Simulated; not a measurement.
The input, for the program:

```yaml
crystal:
  periodic: [false, false, false]
  atoms:
    - {symbol: Ge, position_ang: [0.000000, -0.013103, 0.894450]}
    - {symbol: Si, position_ang: [0.000000, 1.131060, -0.994011]}
    - {symbol: Si, position_ang: [0.000000, -1.175645, -1.245854]}
    - {symbol: H, position_ang: [0.000000, 2.186645, -2.048862]}
basis:
  gaussian: {orbitals: cc-pVDZ, point_charges: [{charge: -1.00, position_ang: [4.201, 0.691, -0.986]}]}
magnetization: {spin_polarized: true, initial_magnetization: 3}
correlation: {method: bccd_t, electrons: outside_noble_gas}
```

```sh
$ dft run in.yaml --threads 1 --pin off --events-out ev --progress --plain --max-ram 2393MiB
```

The program prints:

```
741 factors; integrals over basis functions are off by at most 1.1e-3 eV
mean field evaluation 1: about -72208.0433 eV, gradient 8.0e0 eV
mean field evaluation 2: about -72208.0514 eV, gradient 8.0e0 eV
mean field evaluation 4: about -72209.0584 eV, gradient 1.7e0 eV
mean field evaluation 8: about -72209.1756 eV, gradient 2.5e-1 eV
mean field evaluation 16: about -72209.3091 eV, gradient 6.9e-2 eV
mean field evaluation 32: about -72209.1806 eV, gradient 2.2e-1 eV
mean field evaluation 64: about -72209.1713 eV, gradient 2.9e-5 eV
mean field evaluation 96: about -72209.0375 eV, gradient 2.0e0 eV
mean field evaluation 128: about -72208.7574 eV, gradient 1.1e0 eV
mean field evaluation 160: about -72208.6561 eV, gradient 2.9e-1 eV
...
cycle   7  -7.25111068 eV  change    2.8e-4 eV  update   1.0e-3
cycle   8  -7.25100340 eV  change    1.1e-4 eV  update   7.4e-4
cycle   9  -7.25096914 eV  change    3.4e-5 eV  update   4.8e-4
cycle  10  -7.25098514 eV  change   -1.6e-5 eV  update   2.6e-4
cycle  11  -7.25102796 eV  change   -4.3e-5 eV  update   1.3e-4
cycle  12  -7.25098869 eV  change    3.9e-5 eV  update   7.3e-5
cycle  13  -7.25101978 eV  change   -3.1e-5 eV  update   5.0e-5
cycle  14  -7.25101281 eV  change    7.0e-6 eV  update   3.7e-5
cycle  15  -7.25102288 eV  change   -1.0e-5 eV  update   2.7e-5
cycle  16  -7.25101984 eV  change    3.0e-6 eV  update   1.6e-5
perturbative correction -0.46430324 eV, -0.0170628294 hartree
Total energy: -72216.88662879 eV, -2653.9216332440 hartree
```

Ran on 1 thread of Arm Neoverse V1, shared host: 66 s wall, 0.22 GiB peak host memory.
